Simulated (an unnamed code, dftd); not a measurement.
Reaction: C2H6O (SMILES CCO) → C2H5O (SMILES [CH2]CO, doublet) + H (doublet) (the C-H bond breaks)
Each species at its own B3LYP-D3(BJ)/def2-TZVP minimum (unnamed code), one conformer.

Quantity: bond dissociation energy (enthalpy at 298 K, B3LYP-D3(BJ) rigid-rotor harmonic-oscillator terms), in kJ/mol. Radicals and triplets start from unrestricted determinants; spin-orbit coupling is neglected. CBS(X,Y): correlation extrapolated as X^-3, Hartree-Fock from the larger set. A bracket is a step between two methods taken in the basis named. The functionals are non-relativistic, so their misses hold any scalar relativity. Double hybrids freeze cores in their MP2 part. '+ core + X2C': CCSD(T) terms for core correlation (cc-pwCVTZ) and scalar relativity (cc-pVTZ-DK). Where a partner has so few electrons that a lower coupled-cluster level is exact, that level stands in.

Compared with CCSD(T)/CBS(cc-pVTZ,cc-pVQZ) + [CCSDT(Q) - CCSD(T)]/cc-pVDZ + core + X2C (unnamed code).

Task: Rank these levels by how close they come to it, closest first: PBE0/def2-TZVPD (unnamed code); PBE-D4/def2-TZVPD (unnamed code + dftd4); B2PLYP-D3(BJ)/def2-TZVPD (unnamed code + dftd3).

Result: B2PLYP-D3(BJ)/def2-TZVPD (418.7 kJ/mol, difference -11.4), PBE-D4/def2-TZVPD (411.6 kJ/mol, difference -18.5), PBE0/def2-TZVPD (410.5 kJ/mol, difference -19.6)
